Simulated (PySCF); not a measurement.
Diamond: correlation energy from several methods in one and the same small orbital space (PySCF; 2 atoms at the zone centre, 8 electrons in 17 orbitals, empty ones MP2 natural orbitals of a TZ basis, lattice constant set to 3.45999 Å). Its volume lies 9 % below that of the crystal's usual cell. It tests the methods against each other and lies far from the crystal's limit.

```csv
method,E_corr (eV per atom),share of full CI (%),error (meV)
MP2,-2.1257,71.7,840
CCSD,-2.8883,97.4,77
CCSD(T),-2.9366,99.0,29
CCSDT,-2.9500,99.5,15
CCSDT(Q),-2.9607,99.8,4
CCSDTQ,-2.9644,100.0,1
full CI,-2.9652,100.0,0
```

The Hartree–Fock determinant has a weight of 0.87 in the full CI state.

MP2, (T) and (Q) use filled levels shifted down by the Madelung term, which in so small a cell is a large part of the gap, so these rows hang on it.
